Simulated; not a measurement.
# Black phosphorus: cohesive energy by level of theory

No measured value is used here.

```
level (code)           value (eV/atom)  cell (Å³/atom)
---------------------  ---------------  --------------
LDA                      4.41           17.31
PBE                      3.48           21.35
PBEsol                   3.90           17.92
r²SCAN                   3.39           20.71
PBE0                     3.32           20.64
r²SCAN0                  3.24           20.50
Hartree–Fock             1.29           28.76
```

Free atoms are spin-polarised, in the lowest state found; at levels without +SOC their spin–orbit coupling is left out.  LDA: LDA has no dispersion term either, though it tends to give short spacings of layers, chains or molecules. PBE, r²SCAN, PBE0, r²SCAN0 and, by far the most, Hartree–Fock: for this layered solid the relaxed cell lies over 5 % above the published volume, where the minimum can be shallow. PBE, PBEsol, r²SCAN, PBE0, r²SCAN0, Hartree–Fock: the cell comes from a level without a dispersion term, which matters for the spacing of layers, chains or molecules. Each level is taken at its own relaxed cell. Cutoffs and k meshes differ between the levels. The program's density-functional and Hartree–Fock values are scalar-relativistic unless marked +SOC, with PAW data made under PBE.

The program is a code for electronic structure.
